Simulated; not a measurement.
Geometry (Å), basis def2-TZVPD:
```xyz
2

O      0.00000     0.00000    -0.99326
S      0.00000     0.00000     0.49663
```

Output of a run of the program:

```
Functional definition: B3LYP
integrals: 0.02 GiB planned
480 factors; their error is unknown
mean field: 0.23 GiB planned
mean field evaluation 1: about -12850.2010 eV, gradient 7.7e1 eV
mean field evaluation 2: about -12699.1998 eV, gradient 1.6e2 eV
mean field evaluation 4: about -12871.1084 eV, gradient 1.5e1 eV
mean field evaluation 8: about -12871.9953 eV, gradient 3.2e-2 eV
mean field evaluation 16: about -12872.0243 eV, gradient 1.0e-4 eV
mean field -12872.02427526 eV, -473.0381671445 hartree, gradient 3.4e-5 eV, S^2 0.754713; 2 other end points of the search recorded, 0 dependent functions left out
reference -12872.02443552 eV, -473.0381730340 hartree; 12, 11 occupied and 74, 75 virtual orbitals, 480 factors
Total energy: -12872.02443552 eV, -473.0381730340 hartree
```

Problem. Write an input that produces this run.

Solution. Several could match; the one computed here: 
Input:
```yaml
crystal:
  periodic: [false, false, false]
  atoms:
    - {symbol: O, position_ang: [-0.00000000, -0.00000000, -0.99326010]}
    - {symbol: S, position_ang: [0.00000000, 0.00000000, 0.49663005]}
basis:
  gaussian:
    orbitals: def2-TZVPD
hamiltonian:
  xc: {name: B3LYP}
total_charge: 1
magnetization: {spin_polarized: true, initial_magnetization: 1}
```
